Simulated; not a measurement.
Band gap of rock-salt SrS at several levels of theory

No measured value is used here.

```csv
level (code),value (eV),cell (Å³/atom)
LDA+SOC,2.20 (indirect),26.87
PBE+SOC,2.41 (indirect),26.87
RPBE,2.59,26.87
r²SCAN+SOC,2.83 (indirect),26.87
B3LYP (VWN-RPA form),…,28.44
HSE06+SOC,3.38 (indirect),26.87
PBE0,…,27.45
r²SCAN0,4.36,26.87
Hartree–Fock,…,29.98
```

Task: Complete the blanks.

Result: 
- B3LYP (VWN-RPA form), value (eV): 3.99
- PBE0, value (eV): 4.15
- Hartree–Fock, value (eV): 9.76

Computed values are for a static lattice. Levels without +SOC have no spin–orbit coupling; where heavier elements are present it shifts gaps, mostly down, and can invert bands.  Values are at a fixed cell, not relaxed at this level and not confirmed as the measured one; B3LYP (VWN-RPA form) at the level's own equilibrium cell; PBE0 at the level's own equilibrium cell; Hartree–Fock at the level's own relaxed cell. Cutoffs and k meshes differ between the levels. The program's density-functional and Hartree–Fock values are scalar-relativistic unless marked +SOC, with PAW data made under PBE.
